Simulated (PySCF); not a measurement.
Compound: C3H5ClFO (doublet state).
Geometry (GFN2-xTB, Å), atoms numbered from 1 in this order:
```
atom  x, y, z in Å
F1    -2.1893   -0.9455   -0.1987
C2    -1.6752    0.3292   -0.0732
O3    -0.3969    0.3997   -0.5326
C4     0.5630   -0.3279    0.2695
C5     1.9105   -0.1684   -0.3062
Cl6    2.8910    1.1017    0.2029
H7    -1.7708    0.5795    0.9982
H8    -2.2939    0.9836   -0.6970
H9     0.2793   -1.3890    0.2633
H10    0.5236    0.0558    1.2978
H11    2.1643   -0.6160   -1.2498
```

The hyperfine couplings belong to this conformer and change with its torsions.

As a line formula: `FCOC[CH]Cl` [radical].

The calculation used UKS B3LYP, pcH-1 on C Cl F H O, non-relativistic, mean-field spin-orbit, GIAO (PySCF 2.14.0). One conformer (not necessarily the lowest) at the GFN2-xTB geometry, without solvent, vibrations or thermal averaging. A GFN2-xTB geometry isn't a minimum of the functional, and hyperfine couplings can be far from their values at a DFT geometry. The SCF solution wasn't tested for stability.

The Mulliken spin populations are largest on C5 (+0.92) and Cl6 (+0.11). No atom but C5 exceeds +0.15. The angles at C5 add up to 356.9°, so it is nearly planar; its axial dipolar tensor and the negative coupling of its proton fit spin in a p orbital normal to that plane.

(1) Find Q in a(H) = Q·ρ(C) for the protons on the planar carbons that carry spin.

(2) List the C–H protons on four-coordinate carbons next to a three-coordinate spin centre, with their couplings and θ (C–H bond against the normal to the plane of the centre's neighbours, projected along the bond that joins the two).

## Answers

(1) 
```json
{"H": "H11", "C": "C5", "ρ(C)": "+0.919", "a(H) (G)": "-19.83", "a/ρ (G)": "-21.6"}
```

One proton gives one ratio, Q = -21.6 G, and no test of linearity.

(2) 
| β H | on | centre | θ (°) | cos²θ | a (G) |
| --- | --- | --- | --- | --- | --- |
| H9 | C4 | C5 | 52 | 0.38 | +11.04 |
| H10 | C4 | C5 | 69 | 0.13 | +2.27 |

Couplings in gauss use g_iso = 2.0065.

The PySCF run behind this (11 atoms in its input) took 42 s on one thread (processor not recorded).
